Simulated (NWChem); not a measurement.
Correlation energy of acetic acid (C2H4O2)

```
C
O 1 1.2018
O 1 1.3428 2 122.42
H 3 0.9696 1 106.19 2 0.00
C 1 1.4994 2 125.86 3 180.00
H 5 1.0951 1 109.63 2 0.00
H 5 1.0998 6 110.17 1 -121.00
H 5 1.0998 6 110.17 7 -117.99
```
Charge 0, spin multiplicity 1.

Everything below was run with NWChem. The geometry was optimised at PBE0/def2-SVP, a minimum by its harmonic frequencies. It is one conformer; others weren't searched.

Basis set: cc-pVDZ. Each correlation energy counts from its own Hartree-Fock reference.

```
method        correlation energy (mHa)  difference from CCSD(T)
------------  ------------------------  -----------------------
CCSD(T)                         -683.7                      0.0
CR-CCSD[T]                      -679.9                     +3.8
RI-MP2                          -638.3                    +45.4
SCS-MP2                         -622.1                    +61.6
CCSD                            -664.1                    +19.6
MP2                             -638.3                    +45.5
CR-CCSD(T)                      -678.7                     +5.0
CCSD+T(CCSD)                    -685.3                     -1.6
```

The values span 63.2 mHa, from CCSD+T(CCSD) (lowest) to SCS-MP2 (highest). 

The correlated methods keep 4 core orbitals frozen. Differences from the coupled-cluster row are differences between methods, not errors against experiment.
